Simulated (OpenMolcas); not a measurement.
# [BH3]− (SMILES [BH3-]): UHF/pc-0 (RICD fitting)

Aim: a geometry optimisation of [BH3]−. 

The results are computed with OpenMolcas 26.06.

### Step 1. The structure to begin with

The species is [BH3]− (4 atoms), meant as a doublet with charge -1. SMILES: `[BH3-]`. All atoms were displaced at random from a relaxed shape. The run starts from this shape.

Bond lengths: B1–H3 1.329 Å, B1–H4 1.243 Å. Angles: H3–B1–H4 103.9°. A long bond or contact: B1–H2 1.403 Å.

### Step 2. A structure relaxation at UHF/pc-0 (RICD fitting)

Contents of calc.inp:

```
>>> EXPORT MOLCAS_PRINT=2

&GATEWAY
  BasisSet
  B.pc-0....
  B1 0.132109 -0.012612 -0.348365 angstrom
  End of Basis
  BasisSet
  H.pc-0....
  H2 1.006042 0.368218 0.680810 angstrom
  H3 -0.436216 -1.153994 0.026338 angstrom
  H4 -0.813641 0.792865 -0.385329 angstrom
  End of Basis
  RICD
>>> EXPORT MOLCAS_MAXITER=50
>>> Do While

&SEWARD

&SCF
  UHF
  Charge=-1
  Spin=2
  PrOrbitals=1 1

&SLAPAF
>>> EndDo
```

Launch:

```bash
$ export MOLCAS_MEM=1860
$ pymolcas calc.inp > calc.log
```

Log:

```text
--- Start Module: gateway ---
[...]
--- Stop Module: gateway /rc=_RC_ALL_IS_WELL_ ---
[...]
      Basis functions           15
[...]
       Convergence after  14 Iterations
[...]
::    Total SCF energy                                -26.2592977336
[...]
 *              Molecular gradients               *
 **************************************************
  Irreducible representation: a
 ------------------------------------------------------------------------------------------
                              X                       Y                       Z
 ------------------------------------------------------------------------------------------
  B1                4.10386249353889E-03    1.07875589565669E-02   -5.39423470488878E-02
  H2                1.97024266723067E-02    1.00781630277861E-02    3.30428568674739E-02
  H3               -1.74940583176570E-02   -1.63079854182768E-02    1.28348872903453E-02
  H4               -6.31223084819066E-03   -4.55773656607572E-03    8.06460289106758E-03
 ------------------------------------------------------------------------------------------
[...]
--- Start Module: slapaf ---
[...]
 Geometry is converged in   7 iterations to a Minimum Structure
*****************************************************************************************************************
*****************************************************************************************************************
++ Geometry section
********************************************************************************
  Geometrical information of the final structure
********************************************************************************
  NOTE: on convergence the final predicted structure will be printed here.
  This is not identical to the structure printed in the head of the output.
 *********************************************************
[...]
--- Stop Module: slapaf /rc=_RC_INVOKED_OTHER_MODULE_ ---
--- Start Module: last_energy ---
[...]
       Convergence after   5 Iterations
[...]
::    Total SCF energy                                -26.2752602258
[...]
      Total spin, S                                     0.5047331889
[...]
      Total electronic charge=    9.000000
      Total            charge=   -1.000000
[...]
      Dipole Moment (debye):
      Origin of the operator (angstrom)=    0.0228   -0.0104   -0.0975
                   X=  3.2269E-02               Y= -5.5914E-03               Z= -5.7978E-02           Total=  6.6588E-02
      Center of Charge (angstrom)
[...]
--- Stop Module: last_energy /rc=_RC_ALL_IS_WELL_ ---
[...]
```

Run time: 17 s. Hardware: 1 thread of Arm Neoverse N1, shared host; peak memory 0.19 GiB.

Step by step:

```tsv
step	energy from the first frame kept (eV)	largest force (eV/Å)
0	0.0000	2.8366
1	-0.3193	1.4606
2	-0.3336	2.0489
3	-0.4319	0.2015
4	-0.4328	0.1331
5	-0.4343	0.0205
6	-0.4344	0.0032
```

After the run. Bond lengths: B1–H2 1.230 Å, B1–H3 1.230 Å, B1–H4 1.230 Å. Angles: H2–B1–H3 117.5°, H2–B1–H4 117.5°, H3–B1–H4 117.5°.

### Step 3. What came out

Level: UHF/pc-0 (RICD fitting).

```
                          quantity         value
           total energy at the end  -26.27526 Eh
HOMO energy (highest over α and β)       0.00 eV
 LUMO energy (lowest over α and β)      10.81 eV
                              ⟨S²⟩         0.759
```

In words: At the final geometry: Bond lengths: B1–H2 1.230 Å, B1–H3 1.230 Å, B1–H4 1.230 Å. Angles: H2–B1–H3 117.5°, H2–B1–H4 117.5°, H3–B1–H4 117.5°. The optimisation took 6 steps and changed the energy by -0.434 eV. The HOMO lies at positive energy, 0.00 eV: the electron is unbound at this level or held by a compact basis; values depend on the basis.
